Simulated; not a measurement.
We consider 1T (CdI2-type) TiS2, described by r²SCAN+rVV10 (PAW).

Rigid layers of the crystal as relaxed at this level are moved apart or together:

```csv
run,k mesh,layer repeat (Å),energy against free layers (meV/Å²),gap on the mesh (eV)
1,12×12×6,5.4,-17.42,0.000
2,12×12×6,5.55,-20.19,0.000
3,12×12×6,5.7,-21.19,0.127
4,12×12×6,5.9,-20.74,0.148
5,12×12×6,6.2,-18.14,0.183
6,12×12×6,6.7,-12.90,0.231
7,12×12×6,7.7,-6.05,0.277
8,12×12×4,9.7,-1.85,0.294
```

The lowest energy of these points lies at a layer repeat of 5.70 Å.
